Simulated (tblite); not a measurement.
C3H3NO.
SMILES with atom numbers: `[CH3:1][C:2](=[O:3])[C:4]#[N:5]` (hydrogens: H6, H7, H8 on C1)

Calculated harmonic vibrations of the isolated species, GFN2-xTB (tblite), most abundant isotopes, no scaling. This tight-binding method is rough: wavenumbers can miss measured ones by several per cent, in bad cases by 10 to 20.

Harmonic wavenumbers (cm⁻¹): 102.0, 158.3, 246.6, 416.1, 587.1, 609.7, 768.6, 978.6, 982.0, 1155.4, 1361.5, 1435.8, 1436.4, 1763.7, 2377.6, 3015.0, 3025.4, 3057.2.

A = 10124, B = 4291, C = 3071 MHz; mass 69.021 u (most abundant isotopes); point group Cs, symmetry number 1.

Zero-point energy?

Half the sum of the wavenumbers: 11738 cm⁻¹ = 140.42 kJ/mol.

What is S at 400 K and 1 bar for an ideal gas of classical rigid rotors and harmonic oscillators?

Translation 167.77, rotation 109.49, vibration 57.97: S = 335.2 J/(mol K).

And Cp and H(400 K) − H(0)?

Cp = 93.92 J/(mol K), of which vibrations give 60.66 (their classical limit is 18 R = 149.7); H(400 K) − H(0) = 25.82 kJ/mol without the zero-point energy, 12.52 from vibrations.

Blend soft modes into free rotors: weight 1/[1 + (100 cm⁻¹/ν̃)⁴] for the oscillator and the rest for a rotor with moment μB/(μ + B), μ = h/(8π²ν), B = 10⁻⁴⁴ kg m². What vibrational entropy results?

55.99 J/(mol K) in place of 57.97, which changes −T·S at 400 K by +0.79 kJ/mol.

What must be added to the electronic energy to get the Gibbs energy at 400 K and 1 bar?

ZPE + [H(400 K) − H(0)] − T·S = 140.42 + 25.82 − 134.09 = 32.15 kJ/mol.

Which modes carry the vibrational entropy at 400 K?

102.0 cm⁻¹: 16.70; 158.3 cm⁻¹: 13.11; 246.6 cm⁻¹: 9.58; 416.1 cm⁻¹: 5.70; 587.1 cm⁻¹: 3.49; 609.7 cm⁻¹: 3.27 J/(mol K); the other 12 give 6.13 together.

Hindered rotation and anharmonicity are outside this model.
